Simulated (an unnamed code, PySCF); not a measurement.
**Data sheet of C2H6S (SMILES CSC)**

**Molecular properties.** Dipole moment: 1.61 D (M06-2X/def2-TZVPD, PySCF) [1]. Dipole moment: 1.56 D (PBE/def2-TZVPD, PySCF) [2]. Dipole moment: 1.58 D (PBE/def2-TZVPD, PySCF) [1]. Dipole moment: 1.64 D (r2SCAN/def2-TZVPD, PySCF) [2]. Highest occupied level: -7.48 eV (M06-2X/def2-TZVPD, PySCF) [1]. Highest occupied level: -5.07 eV (PBE/def2-TZVPD, PySCF) [1]. Highest occupied level: -5.06 eV (PBE/def2-TZVPD, PySCF) [2]. Highest occupied level: -5.27 eV (r2SCAN/def2-TZVPD, PySCF) [2]. Mean static polarisability: 48.9 bohr³ (M06-2X/def2-TZVPD, PySCF) [1]. Mean static polarisability: 51.0 bohr³ (PBE/def2-TZVPD, PySCF) [2]. Mean static polarisability: 51.3 bohr³ (PBE/def2-TZVPD, PySCF) [1]. Mean static polarisability: 49.6 bohr³ (r2SCAN/def2-TZVPD, PySCF) [2]. Orbital gap: 8.00 eV (M06-2X/def2-TZVPD, PySCF) [1]. Orbital gap: 4.73 eV (PBE/def2-TZVPD, PySCF) [2]. Orbital gap: 4.70 eV (PBE/def2-TZVPD, PySCF) [1]. Orbital gap: 5.44 eV (r2SCAN/def2-TZVPD, PySCF) [2]. Atomisation energy: 770.1 kcal/mol (CCSD(T)/CBS(cc-pV(T+d)Z,cc-pV(Q+d)Z) + [CCSDT(Q) - CCSD(T)]/cc-pV(D+d)Z + core + X2C, the unnamed code) [3]. Atomisation energy De: 3216.4 kJ/mol (RI-MP2/CBS(aug-cc-pV(T+d)Z,aug-cc-pV(Q+d)Z)+[CCSD(T)-MP2]/aug-cc-pV(T+d)Z, the unnamed code) [4]. Dipole moment: 1.5 D (measured (NIST CCCBDB, as tabulated in the package chemicals)) [5].

[1] gas phase, geometry TPSSh-D3(BJ)/def2-TZVP. [2] gas phase, geometry PBE0-D3(BJ)/def2-TZVP. [3] electronic, to ground-state atoms. No spin-orbit coupling. [4] geometry B3LYP-D3(BJ)/def2-TZVP (unnamed code). Frozen core, no spin-orbit coupling. [5] gas phase.

Levels differ between rows, so values are not all on one footing.
